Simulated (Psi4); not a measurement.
# UPBE0/aug-cc-pVDZ run of CH3BCl (SMILES C[B]Cl)

Aim: the vertical doublet–quartet gap of CH3BCl at UPBE0/aug-cc-pVDZ, from 2 runs. 

The results are computed with Psi4 1.11.

2 further runs of the same task are left out: 2 set aside as unsound or not needed.

## (1) The molecule

CH3BCl: 6 atoms, total charge 0, spin state doublet. SMILES: `C[B]Cl`. The shape is that of a PBE0-D4/def2-TZVP optimisation.

Bond lengths: C1–B2 1.544 Å, B2–Cl3 1.727 Å, C1–H4 1.099 Å, C1–H5 1.095 Å, C1–H6 1.091 Å. Angles: C1–B2–Cl3 126.1°, B2–C1–H4 106.5°, B2–C1–H5 113.2°, B2–C1–H6 113.0°, H4–C1–H5 107.2°, H4–C1–H6 106.6°, H5–C1–H6 109.9°.

## (2) A single-point energy at UPBE0/aug-cc-pVDZ

File job.py:

```python
import psi4

psi4.set_memory('2200 MB')
psi4.set_num_threads(1)
psi4.core.set_output_file('output.dat', False)

m = psi4.geometry("""
0 2
C     -0.289900     0.325200    -0.312400
B      0.195300    -1.059500     0.167700
Cl     1.467800    -1.355700     1.297800
H     -1.073500     0.641700     0.390700
H      0.494200     1.088800    -0.289700
H     -0.752000     0.295400    -1.300400
symmetry c1
""")

psi4.set_options({
    'basis': 'aug-cc-pVDZ',
    'reference': 'uks',
    'puream': True,
    'e_convergence': 1e-09,
    'd_convergence': 1e-08,
    'scf_type': 'pk',
    'dft_radial_points': 99,
    'dft_spherical_points': 590,
    'maxiter': 100,
})

E, wfn = psi4.energy("pbe0", molecule=m, return_wfn=True)
print('E =', round(E, 9))
for k, v in sorted(psi4.core.scalar_variables().items()):
    print(f'{k:45s} {v:18.10f}')
```

Launch:

```
python job.py
```

output.dat:

```text
[...]
  Running in c1 symmetry.
[...]
  Nuclear repulsion =   76.029351716677795
[...]
  Multiplicity = 2
[...]
  Nalpha       = 16
  Nbeta        = 15
[...]
    Number of basis functions: 100
[...]
   @UKS iter   1:  -524.40699407507282   -1.82885e-01   7.42604e-03 ADIIS/DIIS
[...]
   @UKS iter  13:  -524.70583152107747   -9.54969e-12   5.53327e-09 DIIS
[...]
   @S^2 Observed:                7.525031937E-01
[...]
    Orbital Energies [Eh]
    ---------------------
    Alpha Occupied:
       1A   -101.733239     2A    -10.231208     3A     -9.549776
       4A     -7.281579     5A     -7.276971     6A     -7.275629
       7A     -6.859452     8A     -0.879232     9A     -0.744338
      10A     -0.507117    11A     -0.443084    12A     -0.436204
      13A     -0.410084    14A     -0.369007    15A     -0.359665
      16A     -0.209983
    Alpha Virtual:
      17A     -0.053860    18A     -0.000147    19A      0.022043
      20A      0.024440    21A      0.025380    22A      0.048537
      23A      0.058044    24A      0.061659    25A      0.089054
[...]
  @UKS Final Energy:  -524.70583152107747
   => Energetics <=
    Nuclear Repulsion Energy =             76.0293517166777946
    One-Electron Energy =                -871.9344021876761417
    Two-Electron Energy =                 300.3791326364058705
    DFT Exchange-Correlation Energy =     -29.1799136864849622
    Empirical Dispersion Energy =           0.0000000000000000
    VV10 Nonlocal Energy =                  0.0000000000000000
    Total Energy =                       -524.7058315210774708
[...]
 Multipole Moments:
 ------------------------------------------------------------------------------------
     Multipole            Electronic (a.u.)      Nuclear  (a.u.)        Total (a.u.)
 ------------------------------------------------------------------------------------
 L = 1.  Multiply by 2.5417464519 to convert [e a0] to [Debye]
 Dipole X            :          3.3285967           -3.5303973           -0.2018006
 Dipole Y            :         -4.4755773            4.9722252            0.4966479
 Dipole Z            :          2.9604118           -3.1260542           -0.1656424
 Magnitude           :                                                    0.5610883
[...]
```

The script printed:

```text
E = -524.705831521
CURRENT ENERGY                                   -524.7058315211
CURRENT REFERENCE ENERGY                         -524.7058315211
DD SOLVATION ENERGY                                 0.0000000000
DFT FUNCTIONAL TOTAL ENERGY                      -524.7058315211
DFT TOTAL ENERGY                                 -524.7058315211
DFT VV10 ENERGY                                     0.0000000000
DFT XC ENERGY                                     -29.1799136865
GRID ELECTRONS ALPHA                               15.9999999124
GRID ELECTRONS BETA                                14.9999998316
GRID ELECTRONS TOTAL                               30.9999997440
NUCLEAR REPULSION ENERGY                           76.0293517167
ONE-ELECTRON ENERGY                              -871.9344021877
PCM POLARIZATION ENERGY                             0.0000000000
PE ENERGY                                           0.0000000000
SCF ITERATION ENERGY                             -524.7058315211
SCF ITERATIONS                                     13.0000000000
SCF TOTAL ENERGY                                 -524.7058315211
TWO-ELECTRON ENERGY                               300.3791326364
XC GRID RADIAL POINTS                              99.0000000000
XC GRID SPHERICAL POINTS                          590.0000000000
XC GRID TOTAL POINTS                           337716.0000000000
```

Run time: 45 s. Hardware: 1 thread of AMD EPYC 7R43 (Zen 3), shared host; peak memory 0.98 GiB.

## (3) The quartet: energy and gradient at UPBE0/aug-cc-pVDZ

File run_ase.py:

```python
import numpy as np
from ase.calculators.psi4 import Psi4
from ase import Atoms

a = Atoms(['C', 'B', 'Cl', 'H', 'H', 'H'], positions=[
    [-0.289900, 0.325200, -0.312400],
    [0.195300, -1.059500, 0.167700],
    [1.467800, -1.355700, 1.297800],
    [-1.073500, 0.641700, 0.390700],
    [0.494200, 1.088800, -0.289700],
    [-0.752000, 0.295400, -1.300400],
])
calc = Psi4(atoms=a, method='pbe0', basis='aug-cc-pVDZ', memory='2200MB', num_threads=1, charge=0, multiplicity=4, label='calc', reference='uks')
calc.psi4.set_options({'puream': True, 'e_convergence': 1e-09, 'd_convergence': 1e-08, 'scf_type': 'pk', 'dft_radial_points': 99, 'dft_spherical_points': 590, 'maxiter': 100})
a.calc = calc

forces = a.get_forces()
print(f'energy: {a.get_potential_energy():.6f} eV')
print('forces / eV A^-1')
print(np.round(forces, 5))
```

Launch:

```
python run_ase.py
```

calc.dat, cut to the lines that bear on the results:

```text
[...]
  Running in c1 symmetry.
[...]
  Nuclear repulsion =   76.029351716677795
[...]
  Multiplicity = 4
[...]
  Nalpha       = 17
  Nbeta        = 14
[...]
    Number of basis functions: 100
[...]
   @UKS iter   1:  -524.03047786493846    1.93631e-01   8.61191e-03 DIIS/ADIIS
[...]
   @UKS iter  18:  -524.48376424069454   -1.70530e-12   5.89775e-09 DIIS
[...]
   @S^2 Observed:                3.755561243E+00
[...]
  @UKS Final Energy:  -524.48376424069454
   => Energetics <=
    Nuclear Repulsion Energy =             76.0293517166777946
    One-Electron Energy =                -870.8784762120812957
    Two-Electron Energy =                 299.5276084933227594
    DFT Exchange-Correlation Energy =     -29.1622482386137136
    Empirical Dispersion Energy =           0.0000000000000000
    VV10 Nonlocal Energy =                  0.0000000000000000
    Total Energy =                       -524.4837642406945406
[...]
 Multipole Moments:
 ------------------------------------------------------------------------------------
     Multipole            Electronic (a.u.)      Nuclear  (a.u.)        Total (a.u.)
 ------------------------------------------------------------------------------------
 L = 1.  Multiply by 2.5417464519 to convert [e a0] to [Debye]
 Dipole X            :          3.7233195           -3.5303973            0.1929222
 Dipole Y            :         -4.3525228            4.9722252            0.6197024
 Dipole Z            :          3.3369231           -3.1260542            0.2108689
 Magnitude           :                                                    0.6824337
[...]
  -Total Gradient:
     Atom            X                  Y                   Z
    ------   -----------------  -----------------  -----------------
       1       -0.001042832704    -0.059129205292    -0.018132937132
       2        0.040715439491     0.065453176670     0.037862380240
       3       -0.033807373581    -0.011064271571    -0.028003750105
       4        0.002238111814    -0.003259895120    -0.008830200436
       5       -0.000618922687    -0.008241424325     0.004734305279
       6       -0.007487540892     0.016239015980     0.012365533252
[...]
```

Standard output:

```text
energy: -14271.930172 eV
forces / eV A^-1
[[ 0.05362  3.04055  0.93243]
 [-2.09367 -3.36574 -1.94696]
 [ 1.73845  0.56895  1.44001]
 [-0.11509  0.16763  0.45407]
 [ 0.03183  0.42379 -0.24345]
 [ 0.38502 -0.83504 -0.63586]]
```

Wall time 67 s (1 thread of AMD EPYC 7R43 (Zen 3), shared host); peak memory 1 GiB.

## (4) Results

At UPBE0/aug-cc-pVDZ:

| quantity | value |
| --- | --- |
| doublet: total energy | -524.70583 Eh |
| doublet: dipole moment | 1.43 D |
| doublet: HOMO energy (highest over α and β) | -5.71 eV |
| doublet: LUMO energy (lowest over α and β) | -1.47 eV |
| doublet: ⟨S²⟩ | 0.753 |
| quartet: total energy | -524.48376 Eh |
| quartet: dipole moment | 1.73 D |
| quartet: HOMO energy (highest over α and β) | -3.65 eV |
| quartet: ⟨S²⟩ | 3.756 |
| quartet: largest force on an atom | 4.416 eV/Å |
| vertical energy of the quartet above the doublet | 6.043 eV |

In words: At this shape the quartet lies 6.04 eV (583 kJ/mol) above the doublet.
